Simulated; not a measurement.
A run for the program: R-wB97X-V/def2-TZVPPD on C2H2 (SMILES C#C). Files ending in .json are basis or fitting sets from the Basis Set Exchange.

Input:
```yaml
crystal:
  periodic: [false, false, false]
  atoms:
    - {symbol: C, position_ang: [0.41051972, 0.07596698, 0.03502410]}
    - {symbol: C, position_ang: [0.55043701, -0.81996688, -0.74703761]}
    - {symbol: H, position_ang: [0.28303593, 0.85982101, 0.74464672]}
    - {symbol: H, position_ang: [0.67620536, -1.60768192, -1.44911977]}
basis:
  gaussian:
    orbitals: def2-TZVPPD.json
hamiltonian:
  xc: {name: wB97X-V}
scf: {lower_state_search: off}
```

The head of its log:

```
WARN dft: RAYON_NUM_THREADS=1 ignored (pool sized by the plan → 1); use --threads N
Functional definition: wB97X-V
these checks for a lower state are left out or cut short: stability, starts, cluster_reference, orbital_swaps, neighbouring_geometries, increment
integrals: 0.02 GiB planned
466 factors; their error is unknown
integrals: 0.06 GiB planned
146 factors; integrals over basis functions are off by at most 2.8e-5 eV
mean field: 0.31 GiB planned
mean field evaluation 1: about -2102.2703 eV, gradient 3.0e1 eV
mean field evaluation 2: about -2103.6814 eV, gradient 1.7e1 eV
```

Problem. What total energy does the run end on?

Solution. -77.3326 hartree.
